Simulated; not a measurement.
The input, for the program:

```yaml
crystal:
  periodic: [false, false, false]
  atoms:
    - {symbol: Co, position_ang: [0.000000, 0.000000, 0.000000]}
    - {symbol: H, position_ang: [0.000000, 0.000000, 1.633200]}
basis:
  gaussian: {orbitals: def2-TZVPP}
total_charge: 1
magnetization: {spin_polarized: false, initial_magnetization: 5}
correlation: {method: ccsd_t, electrons: outside_noble_gas}
output: {forces: true}
```

```sh
$ dft run in.yaml --threads 1 --pin off --events-out ev --progress --plain --max-ram 4096MiB --backend cpu
```

The program prints:

```
529 factors; integrals over basis functions are off by at most 9.0e-4 eV
mean field evaluation 1: about -37590.6601 eV, gradient 6.1e1 eV
mean field evaluation 2: about -37590.6667 eV, gradient 6.1e1 eV
mean field evaluation 4: about -37593.9297 eV, gradient 9.3e0 eV
mean field evaluation 8: about -37594.6148 eV, gradient 1.7e0 eV
mean field evaluation 16: about -37594.9314 eV, gradient 1.4e-2 eV
mean field evaluation 32: about -37595.0990 eV, gradient 9.9e-3 eV
mean field evaluation 64: about -37594.4168 eV, gradient 4.5e0 eV
mean field evaluation 96: about -37594.4645 eV, gradient 3.3e-1 eV
mean field evaluation 128: about -37594.8182 eV, gradient 1.2e1 eV
mean field evaluation 160: about -37595.0955 eV, gradient 8.5e-2 eV
...
mean field evaluation 1120: about -37595.0925 eV, gradient 1.2e0 eV
9 core orbitals not correlated: weight in the atoms' cores, before any rotation towards them, 1.000 or more for the frozen orbitals, at most 0.000 for the correlated occupied ones
reference -37595.09895396 eV, -1381.5944036848 hartree; 7, 2 occupied and 62, 67 virtual orbitals, 529 factors
second order -5.75923987 eV of doubles, -0.03519496 eV of singles
cycle   1  -5.84923614 eV  change    3.1e-8 eV  update   2.7e-6
cycle   2  -5.84923563 eV  change    5.0e-7 eV  update   2.0e-6
cycle   3  -5.84923624 eV  change   -6.1e-7 eV  update   1.0e-6
cycle   4  -5.84923635 eV  change   -1.2e-7 eV  update   5.1e-7
cycle   5  -5.84923639 eV  change   -3.6e-8 eV  update   2.7e-7
cycle   6  -5.84923643 eV  change   -4.3e-8 eV  update   2.0e-7
cycle   7  -5.84923644 eV  change   -9.0e-9 eV  update   1.4e-7
cycle   8  -5.84923641 eV  change    3.0e-8 eV  update   9.8e-8
cycle   9  -5.84923641 eV  change    2.4e-9 eV  update   6.4e-8
perturbative correction -0.15755571 eV, -0.0057900654 hartree
the calculation of the forces begins
Total energy: -37601.10574608 eV, -1381.8151492235 hartree
Atom 0 at     0.000000     0.000000     0.000000 Å, force     0.000000     0.000000    -2.137468 eV/Å
Atom 1 at     0.000000     0.000000     1.633200 Å, force    -0.000000    -0.000000     2.137468 eV/Å
Dipole moment:     0.000000     0.000000     0.407499 e Å
```

Forces (eV/Å):
```
Co   0.000  0.000 -2.137
H    0.000  0.000  2.137
```

Ran on 1 thread of AMD EPYC 7R13, shared host: 35 s wall, 0.43 GiB peak host memory.
